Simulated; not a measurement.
# How the interlayer binding energy of 1T (CdI2-type) TiS2 moves with the method

No measured value is used here.

```
level (code)           value (meV/Å²)  cell (Å³/atom)
---------------------  --------------  --------------
LDA                     19.8           17.25
PBE                      0.9           22.16
PBEsol                   6.6           18.25
PBE-D3(BJ)        (withheld)           17.98
PBE-D4            (withheld)           18.53
rVV10                   26.7           19.52
HSE06-D3(BJ)            43.3           17.98
PBE0-D3(BJ)             36.1           17.98
PBE0-D4           (withheld)           18.72
```

Question: Some entries are withheld; supply them.

Answer: 
- PBE-D3(BJ), value (meV/Å²): 33.6
- PBE-D4, value (meV/Å²): 23.1
- PBE0-D4, value (meV/Å²): 22.5

LDA: LDA has no dispersion term either, though it tends to give short spacings of layers, chains or molecules. PBE, PBEsol: the cell comes from a level without a dispersion term, which matters for the spacing of layers, chains or molecules. HSE06-D3(BJ), PBE0-D3(BJ), PBE0-D4: TiS2 lies on the border between semimetal and narrow-gap semiconductor, where exact exchange can be sensitive to the k mesh. Values are at the level's own equilibrium cell; HSE06-D3(BJ) at the PBE-D3(BJ) cell; PBE0-D3(BJ) at the PBE-D3(BJ) cell. The program's density-functional and Hartree–Fock values are scalar-relativistic unless marked +SOC, with PAW data made under PBE.
